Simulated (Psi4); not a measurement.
# C4H8O (SMILES CCCC=O) at CAM-B3LYP/6-31G(d) (spherical functions)

What is the vertical ionisation energy of C4H8O at CAM-B3LYP/6-31G* (spherical functions)? 

The results are computed with Psi4 1.11.

2 further runs of the same task are left out: 2 set aside as unsound or not needed.

**1. The system as given**

The species is C4H8O (13 atoms), meant as a singlet with charge 0. As SMILES, `CCCC=O`. Geometry: relaxed at PBE0-D4/def2-TZVP. This is one conformer, not always the lowest.

Bond lengths: C1–C2 1.520 Å, C2–C3 1.518 Å, C3–C4 1.499 Å, C4–O5 1.201 Å, C1–H6 1.092 Å, C1–H7 1.094 Å, C1–H8 1.091 Å, C2–H9 1.094 Å, C2–H10 1.094 Å, C3–H11 1.099 Å, C3–H12 1.099 Å, C4–H13 1.113 Å. Some angles: C1–C2–C3 113.0°, C2–C3–C4 115.1°, C3–C4–O5 125.2°, C1–C2–H9 109.7°, C1–C2–H10 109.6°, C3–C2–H9 108.7°, C3–C2–H10 108.7°, C2–C1–H6 111.1°, C2–C1–H7 111.1°, C2–C1–H8 111.1°.

**2. The energy at CAM-B3LYP/6-31G(d) (spherical functions)**

c4h8o.inp reads:

```
memory 1600 MB

molecule {
  C     -1.358800     0.247600     0.768800
  C      0.157400     0.343500     0.817500
  C      0.841700    -0.545800    -0.204400
  C      0.730100    -0.083300    -1.626300
  O      0.239700     0.954200    -1.979300
  H     -1.817000     0.888100     1.525300
  H     -1.694400    -0.776900     0.955600
  H     -1.740200     0.557700    -0.205500
  H      0.513100     0.070500     1.815300
  H      0.465500     1.378500     0.645000
  H      0.464500    -1.576800    -0.164500
  H      1.919000    -0.637400    -0.005700
  H      1.164600    -0.781200    -2.376600
  symmetry c1
  no_reorient
  no_com
}

set reference rks
set puream true
set e_convergence 1e-09
set d_convergence 1e-08
set scf_type pk
set dft_radial_points 99
set dft_spherical_points 590

E, wfn = energy("cam-b3lyp/6-31G*", return_wfn=True)
oeprop(wfn, "MULLIKEN_CHARGES", "LOWDIN_CHARGES", "DIPOLE")
```

Launch:

```
$ psi4 -i c4h8o.inp -o c4h8o.out -n 1
```

c4h8o.out:

```text
[...]
  Running in c1 symmetry.
[...]
  Nuclear repulsion =  176.442068377015090
[...]
  Multiplicity = 1
[...]
  Nalpha       = 20
  Nbeta        = 20
[...]
    Number of basis functions: 86
[...]
   @RKS iter   1:  -232.06176995341988   -5.32486e-01   8.54417e-03 DIIS/ADIIS
[...]
   @RKS iter  12:  -232.32785873015087   -4.74643e-12   9.66579e-09 DIIS
[...]
    Orbital Energies [Eh]
    ---------------------
    Doubly Occupied:
       1A    -19.217914     2A    -10.344611     3A    -10.261548
       4A    -10.249596     5A    -10.234338     6A     -1.130436
       7A     -0.882651     8A     -0.795565     9A     -0.695755
      10A     -0.621864    11A     -0.565267    12A     -0.534024
      13A     -0.508972    14A     -0.481600    15A     -0.470023
      16A     -0.439632    17A     -0.408486    18A     -0.402375
      19A     -0.399139    20A     -0.314441
[...]
  @RKS Final Energy:  -232.32785873015087
   => Energetics <=
    Nuclear Repulsion Energy =            176.4420683770150902
    One-Electron Energy =                -663.2572758622177389
    Two-Electron Energy =                 278.5035174890376197
    DFT Exchange-Correlation Energy =     -24.0161687339858076
    Empirical Dispersion Energy =           0.0000000000000000
    VV10 Nonlocal Energy =                  0.0000000000000000
    Total Energy =                       -232.3278587301508651
[...]
 Multipole Moments:
 ------------------------------------------------------------------------------------
     Multipole            Electronic (a.u.)      Nuclear  (a.u.)        Total (a.u.)
 ------------------------------------------------------------------------------------
 L = 1.  Multiply by 2.5417464519 to convert [e a0] to [Debye]
 Dipole X            :         -6.0852600            6.4536037            0.3683437
 Dipole Y            :        -13.0999010           12.3363211           -0.7635798
 Dipole Z            :         29.0370286          -28.5573522            0.4796764
 Magnitude           :                                                    0.9740743
[...]
  Mulliken Charges: (a.u.)
   Center  Symbol    Alpha    Beta     Spin     Total
       1     C     3.22520  3.22520  0.00000 -0.45040
       2     C     3.12330  3.12330  0.00000 -0.24660
       3     C     3.17504  3.17504  0.00000 -0.35008
       4     C     2.88694  2.88694  0.00000  0.22612
       5     O     4.17527  4.17527  0.00000 -0.35053
       6     H     0.42641  0.42641  0.00000  0.14717
       7     H     0.43217  0.43217  0.00000  0.13565
       8     H     0.41607  0.41607  0.00000  0.16787
       9     H     0.43212  0.43212  0.00000  0.13576
      10     H     0.42134  0.42134  0.00000  0.15731
      11     H     0.42079  0.42079  0.00000  0.15842
[...]
```

Run time: 33 s. Hardware: 1 thread of Intel Xeon Platinum 8488C (Sapphire Rapids), shared host; peak memory 0.92 GiB.

**3. The doublet cation, same level**

c4h8o.xyz reads:

```xyz
13
C4H8O
C     -1.358800     0.247600     0.768800
C      0.157400     0.343500     0.817500
C      0.841700    -0.545800    -0.204400
C      0.730100    -0.083300    -1.626300
O      0.239700     0.954200    -1.979300
H     -1.817000     0.888100     1.525300
H     -1.694400    -0.776900     0.955600
H     -1.740200     0.557700    -0.205500
H      0.513100     0.070500     1.815300
H      0.465500     1.378500     0.645000
H      0.464500    -1.576800    -0.164500
H      1.919000    -0.637400    -0.005700
H      1.164600    -0.781200    -2.376600
```

run_ase.py reads:

```python
import numpy as np
from ase.calculators.psi4 import Psi4
from ase.io import read

a = read('c4h8o.xyz')
calc = Psi4(atoms=a, method='cam-b3lyp', basis='6-31G*', memory='1600MB', num_threads=1, charge=1, multiplicity=2, label='psi4-calc', reference='uks')
calc.psi4.set_options({'puream': True, 'e_convergence': 1e-09, 'd_convergence': 1e-08, 'scf_type': 'pk', 'dft_radial_points': 99, 'dft_spherical_points': 590, 'maxiter': 200})
a.calc = calc

print(f'energy: {a.get_potential_energy():.6f} eV')
```

Launch:

```
$ python run_ase.py
```

psi4-calc.dat:

```text
[...]
  Running in c1 symmetry.
[...]
  Nuclear repulsion =  176.442068377015090
[...]
  Multiplicity = 2
[...]
  Nalpha       = 20
  Nbeta        = 19
[...]
    Number of basis functions: 86
[...]
   @UKS iter   1:  -231.79320991652702   -2.63926e-01   6.64904e-03 DIIS/ADIIS
[...]
   @UKS iter  18:  -231.96887763207397   -3.41061e-12   5.68760e-09 DIIS
[...]
   @S^2 Observed:                7.579159298E-01
[...]
    Orbital Energies [Eh]
    ---------------------
    Alpha Occupied:
       1A    -19.621515     2A    -10.658611     3A    -10.516679
       4A    -10.444913     5A    -10.403936     6A     -1.502549
       7A     -1.126517     8A     -1.019013     9A     -0.940739
      10A     -0.880517    11A     -0.869176    12A     -0.812522
      13A     -0.804997    14A     -0.724795    15A     -0.709682
      16A     -0.671615    17A     -0.663552    18A     -0.601192
      19A     -0.589448    20A     -0.580817
    Alpha Virtual:
      21A     -0.259615    22A     -0.068765    23A     -0.044178
      24A     -0.006320    25A      0.005430    26A      0.039753
[...]
  @UKS Final Energy:  -231.96887763207397
   => Energetics <=
    Nuclear Repulsion Energy =            176.4420683770150902
    One-Electron Energy =                -653.2331262700383832
    Two-Electron Energy =                 268.5936687563457212
    DFT Exchange-Correlation Energy =     -23.7714884953964081
    Empirical Dispersion Energy =           0.0000000000000000
    VV10 Nonlocal Energy =                  0.0000000000000000
    Total Energy =                       -231.9688776320739976
[...]
 Multipole Moments:
 ------------------------------------------------------------------------------------
     Multipole            Electronic (a.u.)      Nuclear  (a.u.)        Total (a.u.)
 ------------------------------------------------------------------------------------
 L = 1.  Multiply by 2.5417464519 to convert [e a0] to [Debye]
 Dipole X            :          2.5367848           -1.4645418            1.0722430
 Dipole Y            :          1.3126258           -2.2679746           -0.9553488
 Dipole Z            :         -6.2340241            5.4153638           -0.8186603
 Magnitude           :                                                    1.6530581
[...]
```

Standard output:

```text
energy: -6312.194675 eV
```

It took 62 s on 1 thread of Intel Xeon Platinum 8488C (Sapphire Rapids), shared host; peak memory 0.94 GiB.

**4. Results**

At CAM-B3LYP/6-31G* (spherical functions):

```
                                          quantity          value
                       singlet C4H8O: total energy  -232.32786 Eh
                      singlet C4H8O: dipole moment         2.48 D
                        singlet C4H8O: HOMO energy       -8.56 eV
                        singlet C4H8O: LUMO energy        1.14 eV
                      singlet C4H8O: HOMO–LUMO gap        9.70 eV
                      doublet cation: total energy  -231.96888 Eh
doublet cation: HOMO energy (highest over α and β)      -15.79 eV
 doublet cation: LUMO energy (lowest over α and β)      -10.96 eV
                              doublet cation: ⟨S²⟩          0.758
vertical ionisation energy (to the doublet cation)       9.768 eV
```

The vertical ionisation energy comes to 9.77 eV (943 kJ/mol). The negative HOMO energy of the first species, 8.56 eV, lies 1.21 eV below that difference. Mulliken charges (singlet C4H8O) run from -0.45 on C1 to +0.23 on C4.
